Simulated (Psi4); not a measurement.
# SCAN/cc-pVDZ (sweep point 5) run of NOF (nitrosyl fluoride)

What is the vertical ionisation energy of NOF (nitrosyl fluoride) at SCAN/cc-pVDZ (sweep point 5)? 

The results are computed with Psi4 1.11.

4 further runs of the same task are left out: 4 set aside as unsound or not needed.

## 1. The molecule

The species is NOF (3 atoms), meant as a singlet with charge 0. As SMILES, `O=NF`. Geometry: relaxed at GFN2-xTB.

Bond lengths: O1–N2 1.139 Å, N2–F3 1.492 Å. Angles: O1–N2–F3 111.3°.

## 2. A single-point energy at SCAN/cc-pVDZ (sweep point 5)

The input, run.py:

```python
import psi4

psi4.set_memory('1600 MB')
psi4.set_num_threads(1)
psi4.set_output_file('output.dat', False)

molecule = psi4.geometry("""
0 1
O      1.66530225     0.45933573     0.96725632
N      0.27829997    -0.91016769     0.05497213
F     -1.94362111     0.45085086    -1.02224735
units bohr
symmetry c1
""")

options = {'basis': 'cc-pVDZ', 'reference': 'rks', 'puream': True, 'scf_type': 'pk', 'dft_radial_points': 75, 'dft_spherical_points': 302}
psi4.set_options(options)

result, w = psi4.energy("scan", return_wfn=True)
print(f'total energy {result:.8f} hartree = {result * 27.211386:.5f} eV')
```

The run is started by

```sh
$ python run.py
```

output.dat:

```text
Psi4 1.11 release

   => Loading Basis Set <=

    Name: CC-PVDZ
    Role: ORBITAL
    Keyword: BASIS

         ---------------------------------------------------------
                                   SCF
                              RKS Reference
                        1 Threads,   1525 MiB Core
         ---------------------------------------------------------

  ==> Geometry <==

    Molecular point group: c1
    Full point group: Cs

    Geometry (in Bohr), charge = 0, multiplicity = 1:

       Center              X                  Y                   Z               Mass
    ------------   -----------------  -----------------  -----------------  -----------------
         O            2.070926841111     0.396455920898     0.000000000000    15.994914619570
         N            0.415864600684    -0.979169887872     0.000000000000    14.003074004430
         F           -2.050050230672     0.387933119140    -0.000000000000    18.998403162730

  Running in c1 symmetry.

  Rotational constants: A =      3.27993  B =      0.39786  C =      0.35482 [cm^-1]
  Rotational constants: A =  98329.88575  B =  11927.48738  C =  10637.18859 [MHz]
  Nuclear repulsion =   65.836732049838020

  Charge       = 0
  Multiplicity = 1
  Electrons    = 24
  Nalpha       = 12
  Nbeta        = 12

  ==> Algorithm <==

  SCF Algorithm Type is PK.
  DIIS enabled.
  MOM disabled.
  Fractional occupation disabled.
  Guess Type is SAD.
  Energy threshold   = 1.00e-06
  Density threshold  = 1.00e-06
  Integral threshold = 1.00e-12

  ==> Primary Basis <==

  Basis Set: CC-PVDZ
    Blend: CC-PVDZ
    Number of shells: 18
    Number of basis functions: 42
    Number of Cartesian functions: 45
    Spherical Harmonics?: true
    Max angular momentum: 2

  ==> DFT Potential <==

   => LibXC <=

    Version 7.1.2

   => Composite Functional: SCAN <=

    Deriv               =              1
    GGA                 =           TRUE
    Meta                =           TRUE

    Exchange Hybrid     =          FALSE
    MP2 Hybrid          =          FALSE

   => Exchange Functionals <=

    1.0000   XC_MGGA_X_SCAN

   => Correlation Functionals <=

    1.0000   XC_MGGA_C_SCAN

   => LibXC Density Thresholds  <==

    XC_MGGA_C_SCAN:  1.00E-15
    XC_MGGA_X_SCAN:  1.00E-15

   => Molecular Quadrature <=

    Radial Scheme          =       TREUTLER
    Pruning Scheme         =           NONE
    Nuclear Scheme         =       TREUTLER

    Blocking Scheme        =         OCTREE
    BS radius alpha        =              1
    Pruning alpha          =              1
    Radial Points          =             75
    Spherical Points       =            302
    Total Points           =          63803
    Total Blocks           =            541
    Max Points             =            256
    Max Functions          =             42
    Weights Tolerance      =       1.00E-15

  ==> Integral Setup <==

  Using in-core PK algorithm.
   Calculation information:
      Number of atoms:                   3
      Number of AO shells:              18
      Number of primitives:             66
      Number of atomic orbitals:        45
      Number of basis functions:        42

      Integral cutoff                 1.00e-12
      Number of threads:                 1

  Performing in-core PK
  Using 816312 doubles for integral storage.
  We computed 14696 shell quartets total.
  Whereas there are 14706 unique shell quartets.

  ==> DiskJK: Disk-Based J/K Matrices <==

    J tasked:                  Yes
    K tasked:                   No
    wK tasked:                  No
    Memory [MiB]:              956
    Schwarz Cutoff:          1E-12

  Cached 100.0% of DFT collocation blocks in 0.184 [GiB].

  Minimum eigenvalue in the overlap matrix is 1.1294516609E-02.
  Reciprocal condition number of the overlap matrix is 3.5824128605E-03.
    Using symmetric orthogonalization.

  ==> Pre-Iterations <==

  SCF Guess: Superposition of Atomic Densities via on-the-fly atomic UHF (no occupation information).

   -------------------------
    Irrep   Nso     Nmo
   -------------------------
     A         42      42
   -------------------------
    Total      42      42
   -------------------------

  ==> Iterations <==

                        Total Energy        Delta E     RMS |[F,P]|

   @RKS iter SAD:  -229.30498477726371   -2.29305e+02   0.00000e+00
   @RKS iter   1:  -229.60671436501889   -3.01730e-01   9.36971e-03 ADIIS/DIIS
   @RKS iter   2:  -229.36520361024577    2.41511e-01   2.16278e-02 ADIIS/DIIS
   @RKS iter   3:  -229.63983802662042   -2.74634e-01   4.71820e-03 ADIIS/DIIS
   @RKS iter   4:  -229.64461913087041   -4.78110e-03   4.24755e-03 ADIIS/DIIS
   @RKS iter   5:  -229.65686503750817   -1.22459e-02   4.15148e-04 ADIIS/DIIS
   @RKS iter   6:  -229.65700006829479   -1.35031e-04   4.34539e-05 DIIS
   @RKS iter   7:  -229.65700129457093   -1.22628e-06   4.62593e-06 DIIS
   @RKS iter   8:  -229.65700130830038   -1.37294e-08   1.04146e-06 DIIS
   @RKS iter   9:  -229.65700130905319   -7.52806e-10   1.57453e-07 DIIS
  Energy and wave function converged.

  ==> Post-Iterations <==

   Electrons on quadrature grid:
      Ntotal   =   23.9999862945 ; deviation = -1.371e-05

    Orbital Energies [Eh]
    ---------------------

    Doubly Occupied:

       1A    -24.503564     2A    -19.117441     3A    -14.390812
       4A     -1.268385     5A     -1.123762     6A     -0.674323
       7A     -0.541722     8A     -0.523238     9A     -0.498906
      10A     -0.357888    11A     -0.340621    12A     -0.298784

    Virtual:

      13A     -0.154882    14A     -0.021049    15A      0.320679
      16A      0.656380    17A      0.665035    18A      0.665674
      19A      0.798352    20A      0.841811    21A      0.911464
      22A      0.922379    23A      1.159877    24A      1.226520
      25A      1.251240    26A      1.618417    27A      1.618729
      28A      1.656020    29A      1.678147    30A      1.810155
      31A      2.287084    32A      2.458665    33A      2.539425
      34A      2.555565    35A      3.074378    36A      3.131147
      37A      3.487148    38A      3.580688    39A      3.590465
      40A      3.653834    41A      3.731927    42A      4.098051

    Final Occupation by Irrep:
              A
    DOCC [    12 ]
    NA   [    12 ]
    NB   [    12 ]

  @RKS Final Energy:  -229.65700130905319

   => Energetics <=

    Nuclear Repulsion Energy =             65.8367320498380195
    One-Electron Energy =                -447.0527312020325326
    Two-Electron Energy =                 177.3110917069480479
    DFT Exchange-Correlation Energy =     -25.7520938638067243
    Empirical Dispersion Energy =           0.0000000000000000
    VV10 Nonlocal Energy =                  0.0000000000000000
    Total Energy =                       -229.6570013090531859

Computation Completed

Properties will be evaluated at   0.000000,   0.000000,   0.000000 [a0]

Properties computed using the SCF density matrix

 Multipole Moments:

 ------------------------------------------------------------------------------------
     Multipole            Electronic (a.u.)      Nuclear  (a.u.)        Total (a.u.)
 ------------------------------------------------------------------------------------

 L = 1.  Multiply by 2.5417464519 to convert [e a0] to [Debye]
 Dipole X            :         -0.5605119            1.0280149            0.4675029
 Dipole Y            :          0.0537819           -0.1911438           -0.1373619
 Dipole Z            :          0.0000000            0.0000000            0.0000000
 Magnitude           :                                                    0.4872651

 ------------------------------------------------------------------------------------

	total time  =          2 seconds =       0.03 minutes
```

On the terminal:

```text
total energy -229.65700131 hartree = -6249.28531 eV
```

Wall time 3.6 s (1 thread of Intel Xeon 6975P-C (Granite Rapids), shared host); peak memory 0.42 GiB.

## 3. The doublet cation, same level

The input, job.py:

```python
import psi4

psi4.set_memory(1600000000)
psi4.set_num_threads(1)
psi4.set_output_file('fno.out', False)

geom = psi4.geometry("""
1 2
O      1.66530225     0.45933573     0.96725632
N      0.27829997    -0.91016769     0.05497213
F     -1.94362111     0.45085086    -1.02224735
units bohr
symmetry c1
""")

psi4.set_options({
    'basis': 'cc-pVDZ',
    'reference': 'uks',
    'puream': True,
    'scf_type': 'pk',
    'dft_radial_points': 75,
    'dft_spherical_points': 302,
    'maxiter': 150,
})

result = psi4.energy("scan")
print('E =', round(result, 9))
```

The run is started by

```sh
$ python job.py
```

fno.out:

```text
Psi4 1.11 release

   => Loading Basis Set <=

    Name: CC-PVDZ
    Role: ORBITAL
    Keyword: BASIS

         ---------------------------------------------------------
                                   SCF
                              UKS Reference
                        1 Threads,   1525 MiB Core
         ---------------------------------------------------------

  ==> Geometry <==

    Molecular point group: c1
    Full point group: Cs

    Geometry (in Bohr), charge = 1, multiplicity = 2:

       Center              X                  Y                   Z               Mass
    ------------   -----------------  -----------------  -----------------  -----------------
         O            2.070926841111     0.396455920898     0.000000000000    15.994914619570
         N            0.415864600684    -0.979169887872     0.000000000000    14.003074004430
         F           -2.050050230672     0.387933119140    -0.000000000000    18.998403162730

  Running in c1 symmetry.

  Rotational constants: A =      3.27993  B =      0.39786  C =      0.35482 [cm^-1]
  Rotational constants: A =  98329.88575  B =  11927.48738  C =  10637.18859 [MHz]
  Nuclear repulsion =   65.836732049838020

  Charge       = 1
  Multiplicity = 2
  Electrons    = 23
  Nalpha       = 12
  Nbeta        = 11

  ==> Algorithm <==

  SCF Algorithm Type is PK.
  DIIS enabled.
  MOM disabled.
  Fractional occupation disabled.
  Guess Type is SAD.
  Energy threshold   = 1.00e-06
  Density threshold  = 1.00e-06
  Integral threshold = 1.00e-12

  ==> Primary Basis <==

  Basis Set: CC-PVDZ
    Blend: CC-PVDZ
    Number of shells: 18
    Number of basis functions: 42
    Number of Cartesian functions: 45
    Spherical Harmonics?: true
    Max angular momentum: 2

  ==> DFT Potential <==

   => LibXC <=

    Version 7.1.2

   => Composite Functional: SCAN <=

    Deriv               =              1
    GGA                 =           TRUE
    Meta                =           TRUE

    Exchange Hybrid     =          FALSE
    MP2 Hybrid          =          FALSE

   => Exchange Functionals <=

    1.0000   XC_MGGA_X_SCAN

   => Correlation Functionals <=

    1.0000   XC_MGGA_C_SCAN

   => LibXC Density Thresholds  <==

    XC_MGGA_C_SCAN:  1.00E-15
    XC_MGGA_X_SCAN:  1.00E-15

   => Molecular Quadrature <=

    Radial Scheme          =       TREUTLER
    Pruning Scheme         =           NONE
    Nuclear Scheme         =       TREUTLER

    Blocking Scheme        =         OCTREE
    BS radius alpha        =              1
    Pruning alpha          =              1
    Radial Points          =             75
    Spherical Points       =            302
    Total Points           =          63803
    Total Blocks           =            541
    Max Points             =            256
    Max Functions          =             42
    Weights Tolerance      =       1.00E-15

  ==> Integral Setup <==

  Using in-core PK algorithm.
   Calculation information:
      Number of atoms:                   3
      Number of AO shells:              18
      Number of primitives:             66
      Number of atomic orbitals:        45
      Number of basis functions:        42

      Integral cutoff                 1.00e-12
      Number of threads:                 1

  Performing in-core PK
  Using 816312 doubles for integral storage.
  We computed 14696 shell quartets total.
  Whereas there are 14706 unique shell quartets.

  ==> DiskJK: Disk-Based J/K Matrices <==

    J tasked:                  Yes
    K tasked:                   No
    wK tasked:                  No
    Memory [MiB]:              956
    Schwarz Cutoff:          1E-12

  Cached 100.0% of DFT collocation blocks in 0.184 [GiB].

  Minimum eigenvalue in the overlap matrix is 1.1294516609E-02.
  Reciprocal condition number of the overlap matrix is 3.5824128605E-03.
    Using symmetric orthogonalization.

  ==> Pre-Iterations <==

  SCF Guess: Superposition of Atomic Densities via on-the-fly atomic UHF (no occupation information).

   -------------------------
    Irrep   Nso     Nmo
   -------------------------
     A         42      42
   -------------------------
    Total      42      42
   -------------------------

  ==> Iterations <==

                        Total Energy        Delta E     RMS |[F,P]|

   @UKS iter SAD:  -229.30498477726371   -2.29305e+02   0.00000e+00
   @UKS iter   1:  -229.14723054783838    1.57754e-01   7.33113e-03 DIIS/ADIIS
   @UKS iter   2:  -228.94463994399837    2.02591e-01   1.90930e-02 DIIS/ADIIS
   @UKS iter   3:  -229.18567217694527   -2.41032e-01   1.94549e-03 DIIS/ADIIS
   @UKS iter   4:  -229.18680172076003   -1.12954e-03   1.45079e-03 DIIS/ADIIS
   @UKS iter   5:  -229.18732786068699   -5.26140e-04   1.24533e-03 DIIS/ADIIS
   @UKS iter   6:  -229.18850439753169   -1.17654e-03   1.10601e-04 DIIS/ADIIS
   @UKS iter   7:  -229.18853106516781   -2.66676e-05   3.10055e-05 DIIS
   @UKS iter   8:  -229.18853372837012   -2.66320e-06   1.49084e-05 DIIS
   @UKS iter   9:  -229.18853453050934   -8.02139e-07   7.42149e-06 DIIS
   @UKS iter  10:  -229.18853481586072   -2.85351e-07   3.18060e-06 DIIS
   @UKS iter  11:  -229.18853485305056   -3.71898e-08   1.17017e-06 DIIS
   @UKS iter  12:  -229.18853485672298   -3.67243e-09   4.14529e-07 DIIS
  Energy and wave function converged.

  ==> Post-Iterations <==

   Electrons on quadrature grid:
      Nalpha   =   11.9999924949 ; deviation = -7.505e-06
      Nbeta    =   10.9999925865 ; deviation = -7.414e-06
      Ntotal   =   22.9999850814 ; deviation = -1.492e-05

   @Spin Contamination Metric:   1.986070510E-02
   @S^2 Expected:                7.500000000E-01
   @S^2 Observed:                7.698607051E-01
   @S   Expected:                5.000000000E-01
   @S   Observed:                5.000000000E-01

    Orbital Energies [Eh]
    ---------------------

    Alpha Occupied:

       1A    -24.951095     2A    -19.558900     3A    -14.810712
       4A     -1.676247     5A     -1.543208     6A     -1.072407
       7A     -0.951327     8A     -0.907901     9A     -0.902148
      10A     -0.749441    11A     -0.737912    12A     -0.734642

    Alpha Virtual:

      13A     -0.544355    14A     -0.426967    15A     -0.041511
      16A      0.309976    17A      0.326909    18A      0.334497
      19A      0.455681    20A      0.514892    21A      0.568913
      22A      0.593774    23A      0.811298    24A      0.867280
      25A      0.905779    26A      1.224480    27A      1.231741
      28A      1.274660    29A      1.275719    30A      1.443949
      31A      1.909037    32A      2.056988    33A      2.128159
      34A      2.144158    35A      2.658784    36A      2.742548
      37A      3.096240    38A      3.185586    39A      3.196598
      40A      3.231386    41A      3.305991    42A      3.672402

    Beta Occupied:

       1A    -24.920295     2A    -19.551731     3A    -14.805133
       4A     -1.659914     5A     -1.491492     6A     -1.045228
       7A     -0.911472     8A     -0.898007     9A     -0.864441
      10A     -0.736784    11A     -0.720231

    Beta Virtual:

      12A     -0.634987    13A     -0.527563    14A     -0.391998
      15A     -0.023497    16A      0.325638    17A      0.338551
      18A      0.365374    19A      0.485955    20A      0.523446
      21A      0.604510    22A      0.613081    23A      0.812640
      24A      0.894547    25A      0.933173    26A      1.252060
      27A      1.264118    28A      1.295247    29A      1.296812
      30A      1.472420    31A      1.942171    32A      2.098455
      33A      2.173398    34A      2.196089    35A      2.714922
      36A      2.763488    37A      3.114549    38A      3.181851
      39A      3.194857    40A      3.250088    41A      3.336542
      42A      3.738435

    Final Occupation by Irrep:
              A
    DOCC [    11 ]
    SOCC [     1 ]
    NA   [    12 ]
    NB   [    11 ]

  @UKS Final Energy:  -229.18853485672298

   => Energetics <=

    Nuclear Repulsion Energy =             65.8367320498380195
    One-Electron Energy =                -437.4850462600472838
    Two-Electron Energy =                 167.7297181754904329
    DFT Exchange-Correlation Energy =     -25.2699388220041570
    Empirical Dispersion Energy =           0.0000000000000000
    VV10 Nonlocal Energy =                  0.0000000000000000
    Total Energy =                       -229.1885348567229812

  UHF NO Occupations:
  HONO-2 :   10  A 1.9993724
  HONO-1 :   11  A 1.9910921
  HONO-0 :   12  A 1.0000000
  LUNO+0 :   13  A 0.0089079
  LUNO+1 :   14  A 0.0006276
  LUNO+2 :   15  A 0.0001547
  LUNO+3 :   16  A 0.0001154

Computation Completed

Properties will be evaluated at   0.000000,   0.000000,   0.000000 [a0]

Properties computed using the SCF density matrix

 Multipole Moments:

 ------------------------------------------------------------------------------------
     Multipole            Electronic (a.u.)      Nuclear  (a.u.)        Total (a.u.)
 ------------------------------------------------------------------------------------

 L = 1.  Multiply by 2.5417464519 to convert [e a0] to [Debye]
 Dipole X            :         -0.4164638            1.0280149            0.6115511
 Dipole Y            :         -0.0678869           -0.1911438           -0.2590307
 Dipole Z            :         -0.0000000            0.0000000           -0.0000000
 Magnitude           :                                                    0.6641473

 ------------------------------------------------------------------------------------

	total time  =          3 seconds =       0.05 minutes
```

On the terminal:

```text
E = -229.188534857
```

Wall time 4.5 s (1 thread of Intel Xeon 6975P-C (Granite Rapids), shared host); peak memory 0.42 GiB.

## 4. What came out

Level: SCAN/cc-pVDZ (sweep point 5).

```
                                          quantity          value
                         singlet NOF: total energy  -229.65700 Eh
                        singlet NOF: dipole moment         1.24 D
                          singlet NOF: HOMO energy       -8.13 eV
                          singlet NOF: LUMO energy       -4.21 eV
                        singlet NOF: HOMO–LUMO gap        3.92 eV
                      doublet cation: total energy  -229.18853 Eh
doublet cation: HOMO energy (highest over α and β)      -19.60 eV
 doublet cation: LUMO energy (lowest over α and β)      -17.28 eV
                              doublet cation: ⟨S²⟩          0.770
vertical ionisation energy (to the doublet cation)      12.748 eV
```

In words: Removing an electron at fixed nuclei costs 12.75 eV (1230 kJ/mol). The negative HOMO energy of the first species, 8.13 eV, lies 4.62 eV below that difference.
